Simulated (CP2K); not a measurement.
**B2NH5 (SMILES BNB) at PBE0/TZV2P-MOLOPT-PBE0-GTH (core potential)**

Aim: the energy change on altering one bond length of B2NH5 at PBE0/TZV2P-MOLOPT-PBE0-GTH (core potential), from 2 runs. 

The results are computed with CP2K 2026.2.

### Step 1. Starting point

The species is B2NH5 (8 atoms), meant as a singlet with charge 0. SMILES: `BNB`. Geometry: relaxed at PBE0-D4/def2-TZVP.

Bond lengths: B1–N2 1.417 Å, N2–B3 1.417 Å, B1–H4 1.194 Å, B1–H5 1.197 Å, N2–H6 1.011 Å, B3–H7 1.197 Å, B3–H8 1.194 Å. Angles: B1–N2–B3 125.8°, B1–N2–H6 117.1°, B3–N2–H6 117.1°, N2–B1–H4 118.5°, N2–B1–H5 119.5°, N2–B3–H7 119.4°, N2–B3–H8 118.5°, H4–B1–H5 122.0°, H7–B3–H8 122.0°.

### Step 2. The energy at PBE0/TZV2P-MOLOPT-PBE0-GTH (core potential)

File job.inp:

```
&force_eval
 method Quickstep
 &dft
  basis_set_file_name BASIS_MOLOPT_UZH
  basis_set_file_name BASIS_ADMM_UZH
  potential_file_name POTENTIAL_UZH
  charge 0
  multiplicity 1
  &qs
   method GPW
   eps_default 1.0E-10
  &end qs
  &mgrid
   cutoff 400
   rel_cutoff 50
   ngrids 4
  &end mgrid
  &poisson
   periodic NONE
   poisson_solver MULTIPOLE
  &end poisson
  &scf
   scf_guess ATOMIC
   eps_scf 1.0E-06
   max_scf 80
   added_mos 5
   &diagonalization
    algorithm STANDARD
   &end diagonalization
   &mixing
    method DIRECT_P_MIXING
    alpha 0.4
   &end mixing
  &end scf
  &xc
   &xc_functional
    &pbe
     scale_x 0.75
     scale_c 1.0
    &end pbe
   &end xc_functional
   &hf
    fraction 0.25
    &screening
     eps_schwarz 1.0E-09
     screen_on_initial_p F
    &end screening
    &interaction_potential
     potential_type COULOMB
    &end interaction_potential
    &memory
     max_memory 1050
    &end memory
   &end hf
  &end xc
  &auxiliary_density_matrix_method
   admm_type ADMMS
   exch_correction_func PBEX
  &end auxiliary_density_matrix_method
  &print
   &moments
    periodic F
    reference COM
    max_moment 1
   &end moments
   &mo ON
    energies T
    occupation_numbers T
    ndigits 6
    &each
     qs_scf 0
    &end each
    add_last NUMERIC
   &end mo
   &hirshfeld OFF
   &end hirshfeld
  &end print
 &end dft
 &subsys
  &cell
   abc [angstrom] 10.1 10.7 9.4
   periodic NONE
  &end cell
  &coord
   SCALED T
   B    0.40898020   0.56461215   0.41744149
   N    0.51672277   0.53870561   0.50936702
   B    0.55981188   0.41827570   0.55159043
   H    0.34747525   0.47897664   0.36990957
   H    0.38228713   0.67080841   0.38969681
   H    0.56731683   0.61270561   0.54827128
   H    0.65252475   0.40862150   0.63009043
   H    0.50184158   0.32919159   0.50725000
  &end coord
  &kind B
   basis_set ORB TZV2P-MOLOPT-PBE0-GTH-q3
   basis_set AUX_FIT admm-tzp-q3
   potential GTH-PBE0-q3
  &end kind
  &kind N
   basis_set ORB TZV2P-MOLOPT-PBE0-GTH-q5
   basis_set AUX_FIT admm-tzp-q5
   potential GTH-PBE0-q5
  &end kind
  &kind H
   basis_set ORB TZV2P-MOLOPT-PBE0-GTH-q1
   basis_set AUX_FIT admm-tzp-q1
   potential GTH-PBE0-q1
  &end kind
 &end subsys
&end force_eval
&global
 project_name job
 run_type ENERGY
 print_level MEDIUM
&end global
```

Run with:

```console
$ OMP_NUM_THREADS=1 cp2k.psmp -i job.inp -o job.out
```

Log:

```text
CP2K| version string:                                       CP2K version 2026.2
[...]
 GLOBAL| Method name                                                        CP2K
[...]
 GLOBAL| Run type                                                         ENERGY
[...]
 DFT| Spin restricted Kohn-Sham (RKS) calculation                            RKS
 DFT| Multiplicity                                                             1
[...]
 DFT| Charge                                                                   0
[...]
 FUNCTIONAL| PBE:
 QS| Method:                                                                 GPW
[...]
 QS| Density cutoff [a.u.]:                                                200.0
[...]
 QS| Relative density cutoff [a.u.]:                                        25.0
[...]
                             - Atoms:                                          8
[...]
                             - Spherical basis functions:                    157
[...]
 Number of electrons:                                                         16
[...]
     1 P_Mix/Diag. 0.40E+00    3.7     1.50235475       -16.8998244620 -1.69E+01
[...]
    15 DIIS/Diag.  0.55E-06    2.7     0.00000047       -18.5888528906 -1.48E-12
  *** SCF run converged in    15 steps ***
[...]
  Overlap energy of the core charge distribution:               0.00000318743544
  Self energy of the core charge distribution:                -44.52269302449655
  Core Hamiltonian energy:                                     13.89166850804995
  Hartree energy:                                              18.48602663142681
  Exchange-correlation energy:                                 -4.95598219479301
  Hartree-Fock Exchange energy:                                -1.48787599824154
  Total energy:                                               -18.58885289061889
[...]
                     Mulliken Population Analysis
 #  Atom  Element  Kind  Atomic population                           Net charge
       1     B        1          2.907625                              0.092375
       2     N        2          5.145461                             -0.145461
       3     B        1          2.907056                              0.092944
       4     H        3          1.030277                             -0.030277
       5     H        3          1.038478                             -0.038478
       6     H        3          0.901895                              0.098105
       7     H        3          1.038453                             -0.038453
       8     H        3          1.030756                             -0.030756
 # Total charge                             16.000000                 -0.000000
[...]
  Dipole moment [Debye]
    X=  0.6250999E+00 Y=  0.9705140E+00 Z=  0.4489210E+00  Total=      1.2386191
 ENERGY| Total FORCE_EVAL ( QS ) energy [hartree]            -18.588852890618888
[...]
```

Wall time 44 s (1 thread of Arm Neoverse V1, shared host); peak memory 0.99 GiB.

### Step 3. The distorted shape, same level

File qs.inp:

```
&GLOBAL
  PROJECT qs
  RUN_TYPE ENERGY
  PRINT_LEVEL MEDIUM
&END GLOBAL

&FORCE_EVAL
  METHOD QUICKSTEP
  &DFT
    BASIS_SET_FILE_NAME BASIS_MOLOPT_UZH
    BASIS_SET_FILE_NAME BASIS_ADMM_UZH
    POTENTIAL_FILE_NAME POTENTIAL_UZH
    &QS
      METHOD GPW
      EPS_DEFAULT 1.0E-10
    &END QS
    &MGRID
      CUTOFF 400
      REL_CUTOFF 50
      NGRIDS 4
    &END MGRID
    &POISSON
      PERIODIC NONE
      POISSON_SOLVER MULTIPOLE
    &END POISSON
    &SCF
      SCF_GUESS ATOMIC
      EPS_SCF 1.0E-06
      MAX_SCF 80
      ADDED_MOS 10
      &DIAGONALIZATION
        ALGORITHM STANDARD
      &END DIAGONALIZATION
      &MIXING
        METHOD DIRECT_P_MIXING
        ALPHA 0.4
      &END MIXING
    &END SCF
    &XC
      &XC_FUNCTIONAL
        &PBE
          SCALE_X 0.75
          SCALE_C 1.0
        &END PBE
      &END XC_FUNCTIONAL
      &HF
        FRACTION 0.25
        &SCREENING
          EPS_SCHWARZ 1.0E-09
        &END SCREENING
        &MEMORY
          MAX_MEMORY 1050
        &END MEMORY
      &END HF
    &END XC
    &AUXILIARY_DENSITY_MATRIX_METHOD
      ADMM_TYPE ADMMS
      EXCH_CORRECTION_FUNC PBEX
    &END AUXILIARY_DENSITY_MATRIX_METHOD
    &PRINT
      &MOMENTS
        PERIODIC F
        REFERENCE COM
        MAX_MOMENT 1
      &END MOMENTS
      &MO ON
        ENERGIES T
        OCCUPATION_NUMBERS T
        NDIGITS 6
        &EACH
          QS_SCF 0
        &END EACH
        ADD_LAST NUMERIC
      &END MO
      &HIRSHFELD OFF
      &END HIRSHFELD
    &END PRINT
  &END DFT
  &SUBSYS
    &CELL
      ABC 10.1 11 9.4
      PERIODIC NONE
    &END CELL
    &COORD
      UNIT bohr
      B     -1.4122282     0.5933835    -1.1622931
      N      0.6441717     0.0695514     0.4706193
      B      1.4665805    -2.3655497     1.2206516
      H     -2.5861261    -1.1381726    -2.0066227
      H     -2.0745413     3.3848774    -1.8029877
      H      1.6098218     1.5658365     1.1616921
      H      3.2361201    -2.5607584     2.6150805
      H      0.3601459    -4.1668367     0.4330137
    &END COORD
    &TOPOLOGY
      &CENTER_COORDINATES
      &END CENTER_COORDINATES
    &END TOPOLOGY
    &KIND B
      BASIS_SET ORB TZV2P-MOLOPT-PBE0-GTH-q3
      BASIS_SET AUX_FIT admm-tzp-q3
      POTENTIAL GTH-PBE0-q3
    &END KIND
    &KIND N
      BASIS_SET ORB TZV2P-MOLOPT-PBE0-GTH-q5
      BASIS_SET AUX_FIT admm-tzp-q5
      POTENTIAL GTH-PBE0-q5
    &END KIND
    &KIND H
      BASIS_SET ORB TZV2P-MOLOPT-PBE0-GTH-q1
      BASIS_SET AUX_FIT admm-tzp-q1
      POTENTIAL GTH-PBE0-q1
    &END KIND
  &END SUBSYS
&END FORCE_EVAL
```

Run with:

```console
$ OMP_NUM_THREADS=1 cp2k.psmp -i qs.inp > qs.out 2>&1
```

Log (excerpt; [...] marks lines left out):

```text
CP2K| version string:                                       CP2K version 2026.2
[...]
 GLOBAL| Method name                                                        CP2K
[...]
 GLOBAL| Run type                                                         ENERGY
[...]
 DFT| Spin restricted Kohn-Sham (RKS) calculation                            RKS
 DFT| Multiplicity                                                             1
[...]
 DFT| Charge                                                                   0
[...]
 FUNCTIONAL| PBE:
 QS| Method:                                                                 GPW
[...]
 QS| Density cutoff [a.u.]:                                                200.0
[...]
 QS| Relative density cutoff [a.u.]:                                        25.0
[...]
                             - Atoms:                                          8
[...]
                             - Spherical basis functions:                    157
[...]
 Number of electrons:                                                         16
[...]
     1 P_Mix/Diag. 0.40E+00    3.7     2.31266115       -16.8103991292 -1.68E+01
[...]
    15 DIIS/Diag.  0.87E-06    2.7     0.00000061       -18.5558018287 -7.15E-11
  *** SCF run converged in    15 steps ***
[...]
  Overlap energy of the core charge distribution:               0.00000257921367
  Self energy of the core charge distribution:                -44.52269302449655
  Core Hamiltonian energy:                                     13.68338335920967
  Hartree energy:                                              18.64459566239912
  Exchange-correlation energy:                                 -4.89506279035604
  Hartree-Fock Exchange energy:                                -1.46602761469673
  Total energy:                                               -18.55580182872686
[...]
                     Mulliken Population Analysis
 #  Atom  Element  Kind  Atomic population                           Net charge
       1     B        1          2.944994                              0.055006
       2     N        2          5.150397                             -0.150397
       3     B        1          2.906849                              0.093151
[...]
  Dipole moment [Debye]
    X=  0.8420700E+00 Y=  0.3893545E+00 Z=  0.6451252E+00  Total=      1.1299847
 ENERGY| Total FORCE_EVAL ( QS ) energy [hartree]            -18.555801828726864
[...]
```

It took 44 s on 1 thread of Arm Neoverse V1, shared host; peak memory 0.99 GiB.

### Step 4. Results

At PBE0/TZV2P-MOLOPT-PBE0-GTH (core potential):

```
                                                         quantity         value
                                        first shape: total energy  -18.58885 Eh
                                       first shape: dipole moment        1.24 D
                                         first shape: HOMO energy      -9.19 eV
                                         first shape: LUMO energy      -1.30 eV
                                       first shape: HOMO–LUMO gap       7.89 eV
                                    distorted shape: total energy  -18.55580 Eh
                                   distorted shape: dipole moment        1.13 D
                                     distorted shape: HOMO energy      -8.55 eV
                                     distorted shape: LUMO energy      -1.45 eV
                                   distorted shape: HOMO–LUMO gap       7.10 eV
energy change with the B1–H5 bond stretched from 1.197 to 1.556 Å      0.899 eV
```

With the B1–H5 bond stretched from 1.197 to 1.556 Å the energy rises by 0.90 eV (20.7 kcal/mol).
